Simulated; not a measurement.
The input, for the program:

```yaml
crystal:
  periodic: [false, false, false]
  atoms:
    - {symbol: In, position_ang: [0.000000, -0.018357, 0.006297]}
    - {symbol: H, position_ang: [0.000000, 2.333482, -0.062691]}
    - {symbol: H, position_ang: [0.000000, -0.194515, -2.329068]}
    - {symbol: H, position_ang: [0.000000, -0.047903, 1.674419]}
basis:
  gaussian: {orbitals: def2-SVP}
total_charge: 1
magnetization: {spin_polarized: true, initial_magnetization: 1}
hamiltonian: {xc: {name: PBE}}
output: {orbitals: {seedname: orbitals}}
```

```sh
$ dft run in.yaml --threads 1 --pin off --events-out ev --progress --plain --max-ram 2393MiB
```

Output:

```
490 factors; their error is unknown
mean field evaluation 1: about -5209.2709 eV, gradient 9.3e0 eV
mean field evaluation 2: about -5208.2619 eV, gradient 1.3e1 eV
mean field evaluation 4: about -5210.2682 eV, gradient 2.2e0 eV
mean field evaluation 8: about -5210.3282 eV, gradient 3.8e-2 eV
mean field evaluation 16: about -5210.3217 eV, gradient 1.3e-4 eV
mean field -5210.32167891 eV, -191.4757900172 hartree, gradient 2.2e-5 eV, S^2 0.758970; 2 other end points of the search recorded, 0 dependent functions left out
reference -5210.32172069 eV, -191.4757915524 hartree; 12, 11 occupied and 29, 30 virtual orbitals, 490 factors
Total energy: -5210.32172069 eV, -191.4757915524 hartree
```

Ran on 1 thread of Intel Xeon 6975P-C, shared host: 0.69 s wall, 0.18 GiB peak host memory.
